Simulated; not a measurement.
Basis-set extrapolation for C2H4ClFO (`OC(Cl)CF`) (PBE0-D4/def2-TZVP geometry, frozen core). Multiplicity 1, RHF reference.

|  | def2-TZVPP | def2-QZVPP |
| --- | --- | --- |
| HF | -711.977812 | -712.001922 |
| MP2 correlation | -1.016518 | -1.102466 |
| CCSD(T) correlation | -1.090188 | not run |

Energies in hartree. Use E(X) = E(∞) + A·exp(−7.88·√X) for Hartree–Fock and E(X) = E(∞) + B·X^(−2.97) for correlation, with X = 3 and 4, and add CCSD(T) minus MP2 of the smaller set to the MP2 limit.

**Question.** What is the CCSD(T) energy at the basis-set limit?

**Answer.** HF limit: -712.001922 + (-0.024110) × 0.13774 = -712.00524. MP2 limit: -1.102466 + (-0.085948) × 0.74074 = -1.16613. Higher-order term: -1.090188 − (-1.016518) = -0.07367. Total: -713.24504 hartree, 464.8 kJ/mol below CCSD(T)/def2-TZVPP.

Wall times of runs on this molecule (9 atoms): PBE0-D4/def2-TZVPP single point, 1.6 s; PBE0-D4/def2-TZVP vibrational analysis, 72 s. They ran on 4 threads of Intel Xeon Platinum 8581C. The hosts were shared, so the times are rough. The program was a development build.
